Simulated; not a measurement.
A nudged elastic band was laid between two geometries of BClFH + H2 (6 atoms, charge 0, multiplicity 1).

Level of theory: RKS B3LYP-D4/def2-SVP.

```json
{
  "movable images": "5",
  "climbing image": "yes",
  "spring": "5.0 eV/Å²",
  "optimiser": "quadratic models (default)",
  "start path": "through a guess of the saddle point",
  "force threshold": "0.05 eV/Å",
  "iteration limit": "60",
  "end points": "relaxed"
}
```

Initial state:

```xyz
6
Properties=species:S:1:pos:R:3
B -0.014 0.512 -0.037
F -0.073 0.878 1.224
H 1.047 0.313 -0.560
Cl -1.508 0.336 -0.939
H -0.372 -2.391 0.811
H 0.000 -2.153 1.431
```

Final state:

```xyz
6
Properties=species:S:1:pos:R:3
B 0.105 -0.577 -0.311
F 0.103 -0.346 1.783
H 0.967 0.227 -0.521
Cl -1.590 -0.006 -0.490
H 0.275 -1.763 -0.302
H -0.782 -0.040 1.769
```

Q: Which bonds break or form, and what moves?

A: Bonds broken: B1–F2, H5–H6. Bonds formed: B1–H5, F2–H6. BClFH + H2 becomes BClH2 + FH.

Q: What energy profile does the band end with?

A: The run converged. The highest image is number 3 of 0 to 6, 46.1 kcal/mol above the first end and 14.6 kcal/mol above the last; the last end lies 31.5 kcal/mol above the first. Neighbouring images differ by up to 1.5 eV, so the band resolves the path poorly. A vibrational analysis at the climbing image gives one clearly imaginary mode, 1204i cm⁻¹: a first-order saddle point. The orbitals stay closed-shell, which can raise the energy where a bond breaks towards radicals; this wasn't checked here.

| image | path coordinate (Å) | energy (kcal/mol) | B1–F2 (Å) | H5–H6 (Å) | B1–H5 (Å) |
| --- | --- | --- | --- | --- | --- |
| 0 | 0.00 | 0.0 | 1.31 | 0.76 | 3.05 |
| 1 | 0.70 | 1.1 | 1.32 | 0.76 | 2.49 |
| 2 | 1.41 | 12.0 | 1.35 | 0.77 | 1.86 |
| 3 | 2.11 | 46.1 | 1.63 | 1.07 | 1.33 |
| 4 | 2.91 | 33.6 | 2.21 | 1.88 | 1.21 |
| 5 | 3.70 | 32.8 | 2.23 | 2.62 | 1.20 |
| 6 | 4.50 | 31.5 | 2.11 | 2.89 | 1.20 |

Q: What is the geometry of the highest image?

A: 
```xyz
6
Properties=species:S:1:pos:R:3
B -0.062 -0.271 0.000
F -0.113 0.103 1.584
H 0.997 0.045 -0.459
Cl -1.568 0.175 -0.824
H -0.070 -1.552 0.353
H -0.105 -1.006 1.275
```

The run took 58 s on 1 thread of Intel(R) Xeon(R) 6975P-C (Granite Rapids), on a shared host, peak memory 0.13 GiB.
